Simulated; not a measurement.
# doublet C4H8O+: levels of theory compared

Wanted: a comparison of 4 runs (UHF/3-21G, U-wB97X/6-31G*, UPBE-QIDH/6-31G*, USVWN5/6-31G*) of doublet C4H8O+. 

Program for the calculation: unnamed code.

47 further runs of the same task are left out: 47 set aside as unsound or not needed. Runs told in other sessions of the task aren't counted.

## (1) The structure to begin with

The species is C4H8O+ (13 atoms), meant as a doublet with charge +1. As SMILES of the parent species, `C1CCOC1`. The shape is that of a PBE0-D4/def2-TZVP optimisation. This is one conformer, not always the lowest. That shape belongs to the parent species and isn't relaxed for this state.

Bond lengths: C1–C2 1.523 Å, C2–C3 1.520 Å, C3–O4 1.420 Å, C1–C5 1.520 Å, O4–C5 1.420 Å, C1–H6 1.091 Å, C1–H7 1.094 Å, C2–H8 1.091 Å, C2–H9 1.094 Å, C3–H10 1.093 Å, C3–H11 1.098 Å, C5–H12 1.093 Å, C5–H13 1.098 Å. Some angles: C1–C2–C3 101.4°, C2–C1–C5 101.4°, C2–C3–O4 106.3°, C3–O4–C5 110.0°, C1–C5–O4 106.3°, C1–C2–H8 113.7°, C1–C2–H9 110.3°, C3–C2–H8 112.8°, C3–C2–H9 110.4°, C2–C1–H6 113.7°.

## (2) The energy at UHF/3-21G (run 1)

The input, molecule.yaml:

```yaml
crystal:
  periodic: [false, false, false]
  atoms:
    - {symbol: C, position_ang: [-0.782950, 0.641660, 0.343720]}
    - {symbol: C, position_ang: [-0.186440, -0.683620, 0.800510]}
    - {symbol: C, position_ang: [0.532690, -1.139000, -0.459130]}
    - {symbol: O, position_ang: [0.953930, 0.041290, -1.126760]}
    - {symbol: C, position_ang: [0.323430, 1.176090, -0.551550]}
    - {symbol: H, position_ang: [-1.026680, 1.317900, 1.164350]}
    - {symbol: H, position_ang: [-1.693370, 0.467510, -0.236840]}
    - {symbol: H, position_ang: [-0.930580, -1.402640, 1.146090]}
    - {symbol: H, position_ang: [0.529740, -0.517830, 1.610350]}
    - {symbol: H, position_ang: [1.409050, -1.759740, -0.253660]}
    - {symbol: H, position_ang: [-0.142230, -1.707370, -1.113280]}
    - {symbol: H, position_ang: [-0.045950, 1.819240, -1.354950]}
    - {symbol: H, position_ang: [1.059360, 1.746510, 0.031140]}
basis:
  gaussian:
    orbitals: 3-21G.json
total_charge: 1
magnetization:
  spin_polarized: true
  initial_magnetization: 1
hamiltonian:
  xc: hf
accuracy: high
output: {orbitals: {seedname: orbitals}}
```

The basis set 3-21G is read from a file made from the Basis Set Exchange's data (not shown).

Run with:

```
$ dft run molecule.yaml --threads 1 --pin off --max-ram 3480MiB --events-out events.jsonl --progress --plain --runs-dir runs
```

The program printed:

```text
Warning: RAYON_NUM_THREADS=1 ignored (pool sized by the plan → 1); use --threads N
Functional definition: HF
  name "HF"
  exchange = exact_x
  correlation = 0
1528 factors; integrals over basis functions are off by at most 4.2e-9 eV
mean field evaluation 1: about -6237.6996 eV, gradient 2.3e1 eV
mean field evaluation 2: about -6238.2339 eV, gradient 2.3e1 eV
mean field evaluation 4: about -6241.7066 eV, gradient 3.9e0 eV
mean field evaluation 8: about -6242.1906 eV, gradient 3.3e-1 eV
mean field evaluation 16: about -6242.1921 eV, gradient 1.9e-8 eV
mean field -6242.19211240 eV, -229.3963290210 hartree, gradient 2.4e-8 eV, S^2 0.760885; 0 other end points of the search recorded, 0 dependent functions left out
reference -6242.19211240 eV, -229.3963290210 hartree; 20, 19 occupied and 41, 42 virtual orbitals, 1528 factors
Total energy: -6242.19211240 eV, -229.3963290210 hartree
```

Run time: 0.98 s. Hardware: 1 thread of Intel Xeon 6975P-C (Granite Rapids), shared host; peak memory 0.2 GiB.

## (3) A single-point energy at U-wB97X/6-31G(d) (spherical functions) (run 2)

The input, in.yaml:

```yaml
crystal:
  periodic: [false, false, false]
  atoms:
    - symbol: C
      position_ang: [-0.782950, 0.641660, 0.343720]
    - symbol: C
      position_ang: [-0.186440, -0.683620, 0.800510]
    - symbol: C
      position_ang: [0.532690, -1.139000, -0.459130]
    - symbol: O
      position_ang: [0.953930, 0.041290, -1.126760]
    - symbol: C
      position_ang: [0.323430, 1.176090, -0.551550]
    - symbol: H
      position_ang: [-1.026680, 1.317900, 1.164350]
    - symbol: H
      position_ang: [-1.693370, 0.467510, -0.236840]
    - symbol: H
      position_ang: [-0.930580, -1.402640, 1.146090]
    - symbol: H
      position_ang: [0.529740, -0.517830, 1.610350]
    - symbol: H
      position_ang: [1.409050, -1.759740, -0.253660]
    - symbol: H
      position_ang: [-0.142230, -1.707370, -1.113280]
    - symbol: H
      position_ang: [-0.045950, 1.819240, -1.354950]
    - symbol: H
      position_ang: [1.059360, 1.746510, 0.031140]
basis:
  gaussian:
    orbitals: 6-31G_st_-spherical.json
total_charge: 1
magnetization:
  spin_polarized: true
  initial_magnetization: 1
hamiltonian:
  xc: {name: wB97X}
accuracy: high
output: {orbitals: {seedname: orbitals}}
```

The basis set 6-31G* is read from a file made from the Basis Set Exchange's data (not shown).

Run with:

```
$ dft run in.yaml --threads 1 --pin off --max-ram 3480MiB --events-out events.jsonl --progress --plain --runs-dir runs
```

The program printed (excerpt; [...] marks lines left out):

```text
Warning: RAYON_NUM_THREADS=1 ignored (pool sized by the plan → 1); use --threads N
Functional definition: wB97X
  name "wB97X"
[...]
      + exact_x_lr(omega)
[...]
      + integral(e_c_pw_opposite_spin*poly(b97_u_opposite, 1, cos1, cos2, cos3, cos4))
2212 factors; integrals over basis functions are off by at most 3.6e-9 eV
357 factors; integrals over basis functions are off by at most 1.5e-9 eV
[...]
mean field -6314.28021892 eV, -232.0455180724 hartree, gradient 7.7e-8 eV, S^2 0.754311; 0 other end points of the search recorded, 0 dependent functions left out
reference -6314.28021678 eV, -232.0455179939 hartree; 20, 19 occupied and 66, 67 virtual orbitals, 2212 factors
Total energy: -6314.28021678 eV, -232.0455179939 hartree
```

Run time: 40 s. Hardware: 1 thread of Intel Xeon 6975P-C (Granite Rapids), shared host; peak memory 0.94 GiB.

Run 3 isn't shown in full; the table further down has it.

## (4) The energy at USVWN5/6-31G(d) (spherical functions) (run 4)

Changes to molecule.yaml since step 2:

```diff
@@ -1 +1,3 @@
+basis:
+  gaussian: {orbitals: 6-31G_st_-spherical.json}
 crystal:
@@ -16,11 +18,5 @@
     - {symbol: H, position_ang: [1.059360, 1.746510, 0.031140]}
-basis:
-  gaussian:
-    orbitals: 3-21G.json
 total_charge: 1
-magnetization:
-  spin_polarized: true
-  initial_magnetization: 1
-hamiltonian:
-  xc: hf
+magnetization: {spin_polarized: true, initial_magnetization: 1}
+hamiltonian: {xc: {name: SVWN5}}
 accuracy: high
```

The basis set 6-31G* is read from a file made from the Basis Set Exchange's data (not shown).

Run with:

```
$ dft run molecule.yaml --threads 1 --pin off --max-ram 3480MiB --events-out events.jsonl --progress --plain --runs-dir runs
```

The program printed:

```text
Warning: RAYON_NUM_THREADS=1 ignored (pool sized by the plan → 1); use --threads N
Functional definition: SVWN5
  name "SVWN5"
  exchange = slater_x
  correlation = vwn5_c
2212 factors; integrals over basis functions are off by at most 3.6e-9 eV
mean field evaluation 1: about -6246.3669 eV, gradient 5.5e1 eV
mean field evaluation 2: about -6220.8134 eV, gradient 8.4e1 eV
mean field evaluation 4: about -6260.8125 eV, gradient 7.8e0 eV
mean field evaluation 8: about -6261.0607 eV, gradient 1.4e-1 eV
mean field evaluation 16: about -6261.0608 eV, gradient 8.8e-5 eV
mean field evaluation 32: about -6260.9441 eV, gradient 3.4e0 eV
mean field -6261.06079774 eV, -230.0897404176 hartree, gradient 6.0e-8 eV, S^2 0.751404; 3 other end points of the search recorded, 0 dependent functions left out
reference -6261.06080005 eV, -230.0897405025 hartree; 20, 19 occupied and 66, 67 virtual orbitals, 2212 factors
Total energy: -6261.06080005 eV, -230.0897405025 hartree
```

Wall time 4.5 s (1 thread of Intel Xeon 6975P-C (Granite Rapids), shared host); peak memory 0.31 GiB.

## (5) Overview of the runs

| run | level | frozen core orbitals | energy (Eh) | HOMO energy (eV) | LUMO energy (eV) | ⟨S²⟩ | wall time |
| --- | --- | --- | --- | --- | --- | --- | --- |
| 1 | UHF/3-21G | – | -229.396329 | -18.42 | -5.50 | 0.761 | 0.98 s |
| 2 | U-wB97X/6-31G* (spherical functions) | – | -232.045518 | -17.31 | -9.38 | 0.754 | 40 s |
| 3 | UPBE-QIDH/6-31G* (spherical functions) | 5 | -231.716964 | -17.17 | -8.57 | 0.759 | 10 s |
| 4 | USVWN5/6-31G* (spherical functions) | – | -230.089741 | -13.48 | -12.71 | 0.751 | 4.5 s |

## (6) Summary of results

| quantity | value |
| --- | --- |
| run 4: total energy | -230.08974 Eh |
| run 4: HOMO energy (highest over α and β) | -13.48 eV |
| run 4: LUMO energy (lowest over α and β) | -12.71 eV |
| run 4: ⟨S²⟩ | 0.751 |

**Reading.** Totals of different functionals can't be ranked against each other. All runs together took 56 s, the longest 40 s.
